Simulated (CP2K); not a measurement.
# GFN1-xTB run of C2H2O (ethenone)

Aim: the vertical ionisation energy of C2H2O (ethenone) at GFN1-xTB, from 2 runs. 

Program for the calculation: CP2K 2026.2.

1 further run of the same task is left out (set aside as unsound or not needed).

**1. The structure to begin with**

The species is C2H2O (5 atoms), meant as a singlet with charge 0. As SMILES, `C=C=O`. The coordinates come from a PBE0-D4/def2-TZVP relaxation.

Bond lengths: C1–C2 1.307 Å, C2–O3 1.156 Å, C1–H4 1.080 Å, C1–H5 1.080 Å. Angles: C1–C2–O3 180.0°, C2–C1–H4 119.5°, C2–C1–H5 119.5°, H4–C1–H5 121.1°.

**2. The energy at GFN1-xTB**

run.inp reads:

```
&GLOBAL
 PROJECT_NAME run
 RUN_TYPE ENERGY
 PRINT_LEVEL MEDIUM
&END

&FORCE_EVAL
 METHOD QS
 &DFT
  CHARGE 0
  MULTIPLICITY 1
  &QS
   METHOD XTB
   EPS_DEFAULT 1.0E-10
   &XTB
    GFN_TYPE 1
    CHECK_ATOMIC_CHARGES F
   &END
  &END
  &POISSON
   PERIODIC NONE
   POISSON_SOLVER ANALYTIC
  &END
  &SCF
   SCF_GUESS ATOMIC
   EPS_SCF 1.0E-06
   MAX_SCF 30
   &OT ON
    MINIMIZER DIIS
    PRECONDITIONER FULL_ALL
   &END
   &OUTER_SCF
    EPS_SCF 1.0E-06
    MAX_SCF 10
   &END
  &END
  ! extra output
  &PRINT
   &MOMENTS
    PERIODIC F
    REFERENCE COM
    MAX_MOMENT 1
   &END
   &MO_CUBES
    NLUMO 1
    NHOMO -1
    WRITE_CUBE F
   &END
   &HIRSHFELD OFF
   &END
  &END
 &END
 ! structure
 &SUBSYS
  &CELL
   ABC [angstrom] 12.5 12.4 11.7
   PERIODIC NONE
  &END
  &COORD
   C     -0.361800     0.279000    -0.270700
   C      0.535300    -0.429800     0.362500
   O      1.329000    -1.057000     0.922700
   H     -1.204100    -0.217300    -0.729100
   H     -0.248500     1.351400    -0.326800
  &END
  &TOPOLOGY
   &CENTER_COORDINATES
   &END
  &END
 &END
&END
```

Started as:

```
$ OMP_NUM_THREADS=1 cp2k.psmp -i run.inp -o run.out
```

Log (excerpt; [...] marks lines left out):

```text
CP2K| version string:                                       CP2K version 2026.2
[...]
 GLOBAL| Method name                                                        CP2K
[...]
 GLOBAL| Run type                                                         ENERGY
[...]
                             - Atoms:                                          5
[...]
                             - Spherical basis functions:                     16
[...]
 Number of electrons:                                                         16
[...]
     1 OT DIIS     0.15E+00    0.0     0.28485377        -9.7685575589 -9.77E+00
[...]
    14 OT DIIS     0.15E+00    0.0     0.00000037        -9.9574603285 -8.26E-12
  *** SCF run converged in    14 steps ***
[...]
 TB_DIPOLE| Moment [Debye]         -1.40539274       1.11059216      -0.99190958
 TB_DIPOLE| Derivative [a.u.]       0.00000000       0.00000000       0.00000000
[...]
 ENERGY| Total FORCE_EVAL ( QS ) energy [hartree]             -9.957460328513786
[...]
```

Wall time 0.34 s (1 thread of Arm Neoverse V2, shared host).

**3. The doublet cation**

gas.inp reads:

```
&GLOBAL
   PROJECT_NAME gas
   RUN_TYPE ENERGY
   PRINT_LEVEL MEDIUM
&END GLOBAL
&FORCE_EVAL
   METHOD Quickstep
   &DFT
      CHARGE 1
      MULTIPLICITY 2
      UKS T
      ! Quickstep
      &QS
         METHOD XTB
         EPS_DEFAULT 1.0E-10
         &XTB
            GFN_TYPE 1
            CHECK_ATOMIC_CHARGES F
         &END XTB
      &END QS
      ! isolated system
      &POISSON
         PERIODIC NONE
         POISSON_SOLVER ANALYTIC
      &END POISSON
      &SCF
         SCF_GUESS ATOMIC
         EPS_SCF 1.0E-06
         MAX_SCF 30
         &OT ON
            MINIMIZER DIIS
            PRECONDITIONER FULL_ALL
         &END OT
         &OUTER_SCF
            EPS_SCF 1.0E-06
            MAX_SCF 10
         &END OUTER_SCF
      &END SCF
      &PRINT
         &MOMENTS
            PERIODIC F
            REFERENCE COM
            MAX_MOMENT 1
         &END MOMENTS
         &MO_CUBES
            NLUMO 1
            NHOMO -1
            WRITE_CUBE F
         &END MO_CUBES
         &HIRSHFELD OFF
         &END HIRSHFELD
      &END PRINT
   &END DFT
   ! atoms, cell and kinds
   &SUBSYS
      &CELL
         ABC [angstrom] 12.5 12.4 11.7
         PERIODIC NONE
      &END CELL
      &COORD
         C     -0.361800     0.279000    -0.270700
         C      0.535300    -0.429800     0.362500
         O      1.329000    -1.057000     0.922700
         H     -1.204100    -0.217300    -0.729100
         H     -0.248500     1.351400    -0.326800
      &END COORD
      &TOPOLOGY
         &CENTER_COORDINATES
         &END CENTER_COORDINATES
      &END TOPOLOGY
   &END SUBSYS
&END FORCE_EVAL
```

Started as:

```
$ OMP_NUM_THREADS=1 cp2k.psmp gas.inp > gas.out
```

Log (excerpt; [...] marks lines left out):

```text
CP2K| version string:                                       CP2K version 2026.2
[...]
 GLOBAL| Method name                                                        CP2K
[...]
 GLOBAL| Run type                                                         ENERGY
[...]
                             - Atoms:                                          5
[...]
                             - Spherical basis functions:                     16
[...]
 Number of electrons:                                                          8
[...]
     1 OT DIIS     0.15E+00    0.0     0.20017519        -9.0498567108 -9.05E+00
[...]
    14 OT DIIS     0.15E+00    0.0     0.00000056        -9.3583428236 -1.04E-10
  *** SCF run converged in    14 steps ***
[...]
 TB_DIPOLE| Moment [Debye]         -3.39858397       2.68556234      -2.39873638
 TB_DIPOLE| Derivative [a.u.]       0.00000000       0.00000000       0.00000000
[...]
 ENERGY| Total FORCE_EVAL ( QS ) energy [hartree]             -9.358342823563749
[...]
```

Run time: 0.42 s. Hardware: 1 thread of Arm Neoverse V2, shared host.

**4. What came out**

Level: GFN1-xTB.

| quantity | value |
| --- | --- |
| singlet C2H2O: total energy | -9.95746 Eh |
| singlet C2H2O: dipole moment (from atomic charges alone) | 2.05 D |
| singlet C2H2O: HOMO energy | -11.86 eV |
| singlet C2H2O: dispersion energy | -2.18 kJ/mol |
| doublet cation: total energy | -9.35834 Eh |
| doublet cation: HOMO energy (highest over α and β) | -20.81 eV |
| doublet cation: dispersion energy | -2.18 kJ/mol |
| vertical ionisation energy (to the doublet cation) | 16.303 eV |

What this shows: Removing an electron at fixed nuclei costs 16.30 eV (1573 kJ/mol). No empirical shift is applied, and without it xTB methods put this difference several eV too high. The dipole (singlet C2H2O) comes from point charges on the atoms alone, without atomic dipoles, so it is partial.
